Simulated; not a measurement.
One group Y is varied and pulled off as a radical: Y-Te(OH). All species are isolated molecules in the gas phase. Each species was relaxed from one start; no search for lower structures was made at this level. In the def2 sets, heavy atoms carry core potentials. Strings in code marks are SMILES. Quantity: electronic energy of homolysis of the metal–ligand bond (relaxed doublet parts, no counterpoise, zero-point or spin–orbit term). Level 1: PBE-D3(BJ)/def2-TZVP // B3LYP-D3(BJ)/def2-SVP. Level 2: B3LYP-D3(BJ)/def2-TZVP // B3LYP-D3(BJ)/def2-SVP. B3LYP has the VWN-RPA correlation part, as in Gaussian.

```csv
case,level 1 (kcal/mol),level 2 (kcal/mol)
"cyclopentyl: `O[Te]C1CCCC1` (H–O–Te–C torsion -89°, O–Te–C–C torsion 46°)",53.0,50.5
trifluoromethyl: `O[Te]C(F)(F)F` (H–O–Te–C torsion 85°),55.0,withheld
"isopropyl: `CC(C)[Te]O` (C–C–Te–O torsion -42°, C–Te–O–H torsion 94°)",55.0,52.3
n-butyl: `CCCC[Te]O`,58.5,55.3
"2,2,2-trifluoroethyl: `O[Te]CC(F)(F)F` (H–O–Te–C torsion -81°, O–Te–C–C torsion 80°)",60.3,57.2
"vinyl: `C=C[Te]O` (C–C–Te–O torsion -3°, C–Te–O–H torsion -87°)",69.4,66.1
```

**Question.** Fit level 2 = a + b·x to the 5 complete rows by least squares, with x = level 1 in kcal/mol. Give a, b and the rms residual, and predict the withheld value.

**Answer.** Means of the 5 rows: x̄ = 59.24, ȳ = 56.28 kcal/mol. Σ(x − x̄)² = 161.81 and Σ(x − x̄)(y − ȳ) = 154.41, so b = 0.954 and a = ȳ − b·x̄ = -0.23 kcal/mol. The rms residual is 0.16 kcal/mol. At x = 55 the line gives 52.2 kcal/mol. The run for trifluoromethyl: `O[Te]C(F)(F)F` (H–O–Te–C torsion 85°) gave 51.9 kcal/mol, so the line is off by 0.3 kcal/mol, within twice the rms residual.

Codes: unnamed code.
